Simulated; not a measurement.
Start from `CCCOCC` and change one atom or group to get `CCOCN`.

PBE0-D4/def2-TZVP geometries, multiplicity 1. Each molecule was computed in one conformer, which needn't be the lowest.

| property | `CCCOCC` |
| --- | --- |
| size of the dipole moment (B3LYP/def2-TZVPP) / D | 1.19 |
| size of the dipole moment (ωB97M-V/def2-TZVPP) / D | 1.20 |
| LUMO energy (PBE0/def2-TZVPP) / eV | 1.31 |
| LUMO energy (B3LYP/def2-TZVPP) / eV | 0.96 |
| HOMO energy (PBE0/def2-TZVPP) / eV | -7.22 |
| HOMO energy (B3LYP/def2-TZVPP) / eV | -7.00 |

**Question.** What does the change do to each property? (Estimate.)

**Answer.** The calculation gave: 
```tsv
property	`CCOCN`	shift
size of the dipole moment (B3LYP/def2-TZVPP) / D	0.83	-0.36
size of the dipole moment (ωB97M-V/def2-TZVPP) / D	0.85	-0.35
LUMO energy (PBE0/def2-TZVPP) / eV	1.25	-0.06
LUMO energy (B3LYP/def2-TZVPP) / eV	0.89	-0.07
HOMO energy (PBE0/def2-TZVPP) / eV	-7.37	-0.15
HOMO energy (B3LYP/def2-TZVPP) / eV	-7.16	-0.16
```

With PBE0 the HOMO falls by 0.15 eV and the LUMO falls by 0.06 eV, so the gap widens by about 0.09 eV. PBE moves the HOMO by -0.11 eV and ωB97M-V by -0.18 eV. Dipoles are sizes alone; their direction can turn.

B3LYP here is the variant with VWN-RPA as its local correlation; programs differ in this.

Positive LUMOs are unbound, so they and the gaps depend on the basis.

Wall-clock times of runs on species here (14 to 18 atoms): PBE0-D4/def2-TZVPP single point (2 runs), 2.9 to 3.2 s each on 2 to 4 threads, plus one NVIDIA H100 GPU for one of the runs; PBE0-D4/def2-TZVP relaxation (2 runs), 17 to 19 s each on 2 to 4 threads, plus one NVIDIA H100 GPU for one of the runs. They ran on AMD EPYC 7R13 or Arm Neoverse V1. The hosts and some GPUs were shared with other jobs. The program was a development build.
